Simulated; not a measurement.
Relaxation of C₂H₆NO (10 atoms, charge 1, multiplicity 1), to a largest force component of 0.02 eV/Å in at most 40 steps.

Method: UKS BLYP-D4/STO-3G.

```xyz
10
Properties=species:S:1:pos:R:3
C 0.235 1.823 -0.635
O -0.217 0.974 0.092
C 0.096 -0.877 -0.093
N -0.420 -1.459 0.950
H 0.002 2.880 -0.462
H 0.886 1.601 -1.490
H -0.438 -0.956 -1.035
H 1.176 -0.791 -0.147
H 0.088 -1.519 1.823
H -1.408 -1.676 0.996
```

Task: Where does it end, and by what steps?

Result: It converged. Limits of this set-up: minimal basis, the dipole of an ion depends on the origin. After 7 steps the energy has fallen by 0.710 eV; H6 moved furthest, 0.13 Å.

```tsv
step	energy less start (eV)	largest force component (eV/Å)	accepted
0	0.0000	5.409	yes
1	-0.6631	0.873	yes
2	-0.6992	0.295	yes
3	-0.6712	0.765	no
4	-0.7032	0.293	yes
5	-0.7093	0.076	yes
6	-0.7096	0.020	yes
7	-0.7097	0.009	yes
```

```xyz
10
Properties=species:S:1:pos:R:3
C 0.251 1.822 -0.662
O -0.294 1.004 0.191
C 0.076 -0.758 -0.082
N -0.421 -1.498 0.962
H 0.055 2.927 -0.549
H 0.913 1.475 -1.510
H -0.464 -0.873 -1.054
H 1.189 -0.685 -0.135
H 0.126 -1.617 1.854
H -1.430 -1.797 0.984
```

Whether the end is a true minimum wasn't checked by a vibrational analysis.

Time of the run: 17 s on 1 thread of Arm Neoverse V2, with other jobs on the host, peak memory 0.15 GiB.
